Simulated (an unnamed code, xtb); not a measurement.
**C4H8NP: which of two isomers lies lower**

Structure a is `CC1=C(C)P1N`, a singlet and structure b is `CPCCC#N`, a singlet. Both are isolated molecules in the gas phase, relaxed with r2SCAN-D4/def2-SVP; the shapes shown needn't be the lowest conformers.

a (Å):

```xyz
14

C     0.7121    0.1532    1.1927
C     0.9686   -1.2865    0.9590
C     0.4717   -2.5073    1.0954
C    -0.6983   -3.2782    1.5759
N     1.7575   -2.4480   -1.4623
P     2.0903   -2.5200    0.2427
H    -0.2428    0.3237    1.7157
H     0.6876    0.6982    0.2348
H     1.5251    0.6019    1.7874
H    -1.1802   -3.8100    0.7385
H    -0.3874   -4.0509    2.2986
H    -1.4534   -2.6326    2.0538
H     0.7842   -2.3508   -1.7524
H     2.2220   -3.1727   -2.0061
```

b (Å):

```yaml
atoms:
  - { symbol: C, position_ang: [-1.2380, -1.1333, -0.0489] }
  - { symbol: C, position_ang: [1.2386, -0.1929, 0.9636] }
  - { symbol: C, position_ang: [2.5279, -0.3995, 1.7723] }
  - { symbol: C, position_ang: [3.4514, 0.7232, 1.6431] }
  - { symbol: N, position_ang: [4.1678, 1.6311, 1.5221] }
  - { symbol: P, position_ang: [0.0392, -1.6086, 1.2109] }
  - { symbol: H, position_ang: [-0.8093, -0.8632, -1.0264] }
  - { symbol: H, position_ang: [-1.8165, -0.2785, 0.3347] }
  - { symbol: H, position_ang: [-1.9386, -1.9710, -0.1854] }
  - { symbol: H, position_ang: [0.7474, -2.5546, 0.4004] }
  - { symbol: H, position_ang: [1.4763, -0.0468, -0.1035] }
  - { symbol: H, position_ang: [0.7321, 0.7245, 1.3095] }
  - { symbol: H, position_ang: [3.0518, -1.3148, 1.4441] }
  - { symbol: H, position_ang: [2.2952, -0.5418, 2.8422] }
```

Quicker runs give these differences E(b) − E(a): GFN2-xTB −8.4 kcal/mol; HF/STO-3G −52.3 kcal/mol (at GFN2-xTB geometries); r2SCAN-D4/def2-SVP//GFN2-xTB −15.8 kcal/mol.

Estimate E(b) − E(a) at the level CCSD(T)/def2-SVP + ΔMP2/def2-TZVPP.

Calculated at CCSD(T)/def2-SVP + ΔMP2/def2-TZVPP: E(b) − E(a) = −17.5 kcal/mol, so structure b lies lower.

The same difference at several levels:

```
                             level            geometry  E(b) − E(a) (kcal/mol)  departure from the last row (kcal/mol)  job, with rough time for the two
                          GFN2-xTB            GFN2-xTB                      −8.4                                    +9.1                      optimisation
                         HF/STO-3G            GFN2-xTB                     −52.3                                   −34.8              single point, 0.88 s
      r2SCAN-D4/def2-SVP//GFN2-xTB            GFN2-xTB                     −15.8                                    +1.7               single point, 5.5 s
                r2SCAN-D4/def2-SVP  r2SCAN-D4/def2-SVP                     −13.6                                    +3.9                optimisation, 99 s
                       HF/def2-SVP  r2SCAN-D4/def2-SVP                     −25.9                                    −8.4           part of the CCSD(T) run
                      MP2/def2-SVP  r2SCAN-D4/def2-SVP                     −22.9                                    −5.4           part of the CCSD(T) run
                  CCSD(T)/def2-SVP  r2SCAN-D4/def2-SVP                     −24.7                                    −7.2                      single point
CCSD(T)/def2-SVP + ΔMP2/def2-TZVPP  r2SCAN-D4/def2-SVP                     −17.5                                                        single point, 84 s
```

As drawn, b has 1 C≡N, 1 C–H, 1 P–H in place of 1 C=C, 1 N–P, 2 N–H. Structure a has a 3-membered ring, b no ring.

The levels shown agree on the order. The largest departure from CCSD(T)/def2-SVP + ΔMP2/def2-TZVPP is that of HF/STO-3G, 34.8 kcal/mol. The last row adds to CCSD(T) the change of the MP2 difference between the two basis sets, here +7.2 kcal/mol, a large step that makes the value less sure.

With thermal terms from frequencies at re-optimised GFN2-xTB minima (ideal gas, soft modes damped towards free rotors, one conformer each, 298.15 K, 1 atm): on the last row, ΔE + ΔZPE = −18.3, ΔH = −18.8, ΔG = −17.8 kcal/mol.

The correlated steps freeze 10 core orbitals. Run with the unnamed code, xtb 6.7.1; the last row on 2 threads of Intel(R) Xeon(R) Processor @ 2.70GHz on a shared host.

Wall times with 14 atoms in the input: unnamed code (10 runs), 0.43 to 72 s each. They ran on 2 threads of Intel Xeon at 2.7 GHz. The times give a sense of scale. The machines were shared, so the times are rough. The unnamed code was a development build.
